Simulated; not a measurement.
**Molecular dynamics of H₆N₂**

input.yaml

```yaml
crystal:
  periodic: [false, false, false]
  atoms:
    - { symbol: "N", position_ang: [0.480324, -0.370221, -2.404676] }
    - { symbol: H, position_ang: [-0.256131, -1.051353, -2.113245] }
    - { symbol: H, position_ang: [-0.079096, 0.443207, -2.624125] }
    - { symbol: H, position_ang: [0.726879, -0.610805, -3.323763] }
    - { symbol: "N", position_ang: [-0.157463, -0.869879, 2.718445] }
    - { symbol: H, position_ang: [0.782777, -0.247068, 3.021133] }
    - { symbol: H, position_ang: [0.377487, -1.726221, 2.342934] }
    - { symbol: H, position_ang: [-0.370714, -0.440856, 1.883306] }
magnetization:
  spin_polarized: true
basis:
  gaussian: { orbitals: def2-SVP }
hamiltonian:
  xc: b3lyp
  dispersion: d4
md:
  timestep: 4.0
  n_steps: 120
  ensemble: nve_milne
  temperature: 3000.0
  initial_velocities: maxwell_boltzmann
  seed: 281485
```

Command:

```bash
$ dft run input.yaml --threads 1 --pin off --max-ram 2048MiB --backend cpu --events-out ev --progress --plain --runs-dir out
```

It goes on from the last frame of an earlier run, with new velocities.

Output, in part (step lines, the closing report, with atoms numbered from 0):

```
md step     0: t =     0.00 fs  T =  3000.0 K  F+E_penalty+E_count = -3074.86027218 eV  E_kin = 2.326680 eV  conserved = -3072.53359220 eV  (25 SCF iters)
md step     3: t =    12.00 fs  T = 1883177.0 K  F+E_penalty+E_count = -3052.82796746 eV  E_kin = 1460.516780 eV  conserved = -1592.31118763 eV  (268 SCF iters)
md step     4: t =    16.00 fs  T = 1136093.0 K  F+E_penalty+E_count = -3054.07520461 eV  E_kin = 881.108286 eV  conserved = -2172.06371652 eV  (387 SCF iters)
md step     5: t =    20.00 fs  T = 1856033.5 K  F+E_penalty+E_count = -3052.72526827 eV  E_kin = 1439.465332 eV  conserved = -1612.35673471 eV  (44 SCF iters)
md step     6: t =    24.00 fs  T = 1428018.0 K  F+E_penalty+E_count = -3049.99099659 eV  E_kin = 1107.513660 eV  conserved = -1941.57413510 eV  (32 SCF iters)
md step     7: t =    28.00 fs  T = 1164455.0 K  F+E_penalty+E_count = -3050.01484922 eV  E_kin = 903.104713 eV  conserved = -2146.00693375 eV  (25 SCF iters)
md step     8: t =    32.00 fs  T = 1880151.0 K  F+E_penalty+E_count = -3049.95170516 eV  E_kin = 1458.169869 eV  conserved = -1590.87863460 eV  (22 SCF iters)
md step     9: t =    36.00 fs  T = 1415086.3 K  F+E_penalty+E_count = -3049.94171782 eV  E_kin = 1097.484324 eV  conserved = -1951.55419200 eV  (22 SCF iters)
[... lines left out ...]
md step   117: t =   468.00 fs  T = 1415156.8 K  F+E_penalty+E_count = -3049.93596781 eV  E_kin = 1097.539012 eV  conserved = -1951.49375369 eV  (10 SCF iters)
md step   118: t =   472.00 fs  T = 1165280.4 K  F+E_penalty+E_count = -3049.93596781 eV  E_kin = 903.744829 eV  conserved = -2145.28793722 eV  (10 SCF iters)
md step   119: t =   476.00 fs  T = 1880114.7 K  F+E_penalty+E_count = -3049.93596781 eV  E_kin = 1458.141732 eV  conserved = -1590.89103364 eV  (10 SCF iters)
md step   120: t =   480.00 fs  T = 1415157.5 K  F+E_penalty+E_count = -3049.93596781 eV  E_kin = 1097.539531 eV  conserved = -1951.49323487 eV  (309 SCF iters)
Total energy: -3049.93697355 eV, -112.0831164564 hartree
Atom 0 at    63.673486    92.192739   -21.199052 Å, force     0.000000    -0.000000     0.000000 eV/Å
Atom 1 at  -929.001228 -1012.887556   340.315296 Å, force    -0.000000    -0.000000     0.000000 eV/Å
Atom 2 at   119.666502  -146.056097    39.882680 Å, force    -0.000000     0.000000     0.000000 eV/Å
Atom 3 at   -81.369830  -139.732926   -58.405403 Å, force     0.000000     0.000000     0.000000 eV/Å
Atom 4 at   -17.925473   -14.825966    87.311596 Å, force    -0.000000     0.000000    -0.000000 eV/Å
Atom 5 at   -22.590807    17.649874    57.736220 Å, force     0.000000    -0.000000     0.000000 eV/Å
Atom 6 at    67.817750  -286.599787    20.170111 Å, force     0.000000     0.000000     0.000000 eV/Å
Atom 7 at   215.438467   471.685386 -1314.841468 Å, force    -0.000000     0.000000     0.000000 eV/Å
Dipole moment:    -0.000000    -0.000000     0.000000 e Å
```

The steps, from the saved trajectory:

| time (fs) | T (K) | potential energy less start (eV) | conserved less start (meV/atom) |
| --- | --- | --- | --- |
| 0.0 | 3000 | 0.000 | 0.00 |
| 16.0 | 1136093 | 20.785 | 112558.73 |
| 32.0 | 1880151 | 24.909 | 185206.87 |
| 48.0 | 1415083 | 24.924 | 140122.76 |
| 64.0 | 1165211 | 24.924 | 115898.97 |
| 80.0 | 1880121 | 24.924 | 185205.96 |
| 96.0 | 1415109 | 24.924 | 140125.35 |
| 112.0 | 1165237 | 24.924 | 115901.47 |
| 128.0 | 1880121 | 24.924 | 185205.96 |
| 144.0 | 1415123 | 24.924 | 140126.68 |
| 160.0 | 1165250 | 24.924 | 115902.73 |
| 176.0 | 1880120 | 24.924 | 185205.88 |
| 192.0 | 1415132 | 24.924 | 140127.55 |
| 208.0 | 1165258 | 24.924 | 115903.55 |
| 224.0 | 1880119 | 24.924 | 185205.78 |
| 240.0 | 1415138 | 24.924 | 140128.19 |
| 256.0 | 1165264 | 24.924 | 115904.14 |
| 272.0 | 1880118 | 24.924 | 185205.68 |
| 288.0 | 1415144 | 24.924 | 140128.70 |
| 304.0 | 1165269 | 24.924 | 115904.61 |
| 320.0 | 1880117 | 24.924 | 185205.58 |
| 336.0 | 1415148 | 24.924 | 140129.11 |
| 352.0 | 1165273 | 24.924 | 115904.99 |
| 368.0 | 1880116 | 24.924 | 185205.50 |
| 384.0 | 1415152 | 24.924 | 140129.47 |
| 400.0 | 1165276 | 24.924 | 115905.31 |
| 416.0 | 1880116 | 24.924 | 185205.41 |
| 432.0 | 1415155 | 24.924 | 140129.77 |
| 448.0 | 1165279 | 24.924 | 115905.58 |
| 464.0 | 1880115 | 24.924 | 185205.34 |
| 480.0 | 1415157 | 24.924 | 140130.04 |

All steps were run. The conserved energy changed by up to 190000 meV per atom, so the integration failed: the time step of 4 fs is too long for the fastest motions that this run met, and the later frames carry no physical meaning.

Parted: N1–H2 1.04 → 1528.82 Å, N1–H3 1.01 → 252.25 Å, N1–H4 0.98 → 276.06 Å, N5–H6 1.17 → 44.17 Å, N5–H7 1.08 → 292.78 Å, N5–H8 0.96 → 1502.39 Å. It ends as H + H + H + H + H + H + N + N. Pairs count as bonded within 1.25 times the sum of covalent radii (0.12 Å more for H–H).

Last frame:

```xyz
8
Properties=species:S:1:pos:R:3
N 63.673 92.193 -21.199
H -929.001 -1012.888 340.315
H 119.666 -146.056 39.883
H -81.370 -139.733 -58.405
N -17.925 -14.826 87.312
H -22.591 17.650 57.736
H 67.818 -286.600 20.170
H 215.439 471.685 -1314.841
```

The run took 3.7 min on 1 CPU thread of a shared host.
